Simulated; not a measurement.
Isomers of C3H5ClO, relaxed with PBE0-D4/def2-TZVP; electronic energies, one conformer each and not always the lowest. Functionals use def2-TZVPP; CBS adds triple-zeta CCSD(T) − MP2 to the MP2 limit of def2-TZVPP and def2-QZVPP.

Question: Order them by energy at frozen-core CCSD(T)/CBS, lowest first. (Estimate.)
A. `ClC1CCO1`
B. `C/C(O)=C/Cl`
C. `C/C=C(\O)Cl`
D. `C/C(Cl)=C\O`
E. `ClCC1CO1`
F. `C=C(Cl)OC`

Answer: B (0.0 kcal/mol), C (4.7 kcal/mol), D (6.2 kcal/mol), A (16.4 kcal/mol), F (18.0 kcal/mol), E (20.9 kcal/mol).

Question: How do B3LYP-D4, PBE0-D4, r2SCAN-D4, HF/CBS(def2) place them (kcal/mol, against `C/C(O)=C/Cl`)? (Estimate.)

Answer: Computed: 
```tsv
isomer	B3LYP-D4	PBE0-D4	r2SCAN-D4	HF/CBS(def2)
`C/C=C(\O)Cl`	4.6	4.7	4.7	5.2
`ClCC1CO1`	22.7	20.1	21.4	20.5
`C/C(Cl)=C\O`	6.3	6.6	6.9	6.9
`ClC1CCO1`	18.1	15.1	17.3	16.3
`C=C(Cl)OC`	16.5	18.5	17.7	16.4
```

B3LYP here is the variant with VWN-RPA as its local correlation; programs differ in this.

Wall-clock times of runs on species here: PBE0-D4/def2-TZVP vibrational analysis (4 runs), 79 s to 2 min each. They ran on 4 threads of various Arm Neoverse and Intel Xeon processors. Shared hosts; development build.
